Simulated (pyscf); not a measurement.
`[OH][SiH3]` + `[OH][SiH3]` → `[OH][SiH2][OH]` + `[SiH4]`, a four-centre exchange (singlet surface; O–Si, H–Si broken, O–Si, H–Si formed). PySCF, gas phase, ωB97X-D3(BJ)/def2-SVP geometries. Energies in eV from the separated reactants.

Small-basis levels: PySCF, no dispersion term, spherical d functions. 

Task: In single points HF/3-21G puts the saddle at 0.85 eV and the reaction energy at -0.48 eV. Should these be trusted to within 0.13 eV? Compare with ωB97M-D3(BJ)/def2-TZVP.

Result: ωB97M-D3(BJ)/def2-TZVP gives ΔE‡ = 0.88 eV and ΔE = -0.34 eV. HF/3-21G lies 0.03 eV under it in the barrier and 0.14 eV under it in the reaction energy, so on this step it does not hold to within 0.13 eV. ωB97M-D3(BJ)/def2-TZVP has limits of its own. The same reactants have a lower saddle, for a swap of their OH groups that only gives HO–SiH₃ + HO–SiH₃ back (barrier +0.59 eV at ωB97M-D3(BJ)/def2-TZVP, against +0.88 eV here). One saddle was located; it need not be the lowest between these sides.
